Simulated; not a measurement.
System: solid ammonia. Method: r²SCAN (PAW).

Settings: plane-wave cutoff 560 eV, 8×8×8 k mesh, Fermi–Dirac smearing 0.01 eV, scalar-relativistic PAW data made under PBE.

Cell (relaxed at this level):

Space group P2₁3 (No. 198); a = 5.0097 Å, b = 5.0097 Å, c = 5.0097 Å, α = 90.00°, β = 90.00°, γ = 90.00°

| atom | site | symmetry | x | y | z |
|---|---|---|---|---|---|
| H | 12b | 1 | 0.1086 | 0.3737 | 0.2717 |
| N | 4a | .3. | 0.2084 | 0.2084 | 0.2084 |

Task: Estimate the band gap that the calculation returns.

Result: 
* **band gap**: 4.97 eV (direct)

Note: the cell comes from a level without a dispersion term, which matters for the spacing of layers, chains or molecules.

Computed values are for the static lattice.
